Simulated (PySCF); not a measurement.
PySCF input:

```python
from pyscf import gto, scf, dft

mol = gto.M(
    atom='''
    C     0.00176673    0.00714570    0.88419070
    C     0.04670761   -0.65758549   -0.40958024
    C     0.05610059    0.65012942   -0.42016747
    H    -0.79093572    0.01888418    1.63082063
    H     0.07046944   -1.57805318   -0.96603229
    H     0.09301667    1.56103119   -0.99144626
    ''',
    basis='def2-tzvpd',
    charge=0,
    spin=1,
    verbose=4,
)

mf = dft.UKS(mol, xc='mn15').density_fit(auxbasis='def2-universal-jkfit')
mf.grids.level = 4
mf.conv_tol = 1e-9
mf.max_cycle = 100
mf.max_memory = 1500
mf.kernel()
if not mf.converged:
    mf = mf.newton()
    mf.kernel(mf.make_rdm1())
for _ in range(2):
    mo, _, stable, _ = mf.stability(return_status=True)
    if stable:
        break
    mf.kernel(mf.make_rdm1(mo, mf.mo_occ))
mf.analyze()
```

Predict the final energy.

-115.84568 Eh (MN15/def2-TZVPD).

It need not be the lowest isomer of its formula.
